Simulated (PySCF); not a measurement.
Atoms are numbered as in `[CH2:1]=[C:2]([Cl:3])[O:4][CH3:5]`. Hydrogens are named by the atom that carries them. Ha(C1) is cis to Cl3; Hb(C1) is trans to Cl3.

GIAO PBE0/pcSseg-1 shifts (PySCF 2.14, gas phase, non-relativistic, equivalent atoms averaged), each against references optimised in the same way as the molecule (TMS, HCl, H2O).

On the GFN2-xTB geometry: C2 160.4, C1 90.6, C5 57.8, Cl3 228, O4 115.1, Hb(C1) 4.54, Ha(C1) 4.38, H(C5) 3.81 ppm.

Task: What changes on the PBE0-D3(BJ)/def2-SVP geometry?

Result: 
| atoms | δ (ppm) | change |
| --- | --- | --- |
| C2 | 162.1 | +1.7 |
| C1 | 99.0 | +8.4 |
| C5 | 57.3 | -0.5 |
| Cl3 | 224 | -4 |
| O4 | 117.9 | +2.8 |
| Hb(C1) | 4.89 | +0.35 |
| Ha(C1) | 4.57 | +0.19 |
| H(C5) | 3.50 | -0.31 |

Part of each change is the reference's own: σ(TMS, C) goes from 186.9 to 184.4 ppm, σ(HCl, Cl) goes from 949.8 to 943.3 ppm, σ(H2O, O) goes from 336.1 to 334.6 ppm, σ(TMS, H) goes from 31.72 to 31.27 ppm.

Bonds between heavy atoms that differ most (equivalent bonds averaged): C2–Cl3 1.742 → 1.754 Å, C2–O4 1.342 → 1.333 Å, C1–C2 1.325 → 1.333 Å. Mean change of bonds to hydrogen: C–H +0.012 Å. The two structures also differ in conformation, which adds to the changes.

Run times: of two timed runs behind this (PBE0/pcSseg-1 NMR shielding; inputs of 10 atoms), the shorter took 11 s of wall time and the longer 15 s, on one thread of Arm Neoverse V1 (where recorded). Some hosts were shared with other jobs, which can slow a run.
